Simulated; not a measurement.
Input:

Input:
```yaml
crystal:
  periodic: [false, false, false]
  atoms:
    - {symbol: C, position_ang: [-0.00000000, -0.00000000, -1.08079300]}
    - {symbol: S, position_ang: [0.00000000, 0.00000000, 0.40529737]}
basis:
  gaussian:
    orbitals: def2-TZVPD
hamiltonian:
  xc: {name: HSE06}
total_charge: 1
magnetization: {spin_polarized: true, initial_magnetization: 1}
output: {forces: true}
```

Question: What final total energy does it print?

Answer: -435.62387 Eh (HSE06/def2-TZVPD). The basis has 83 functions.
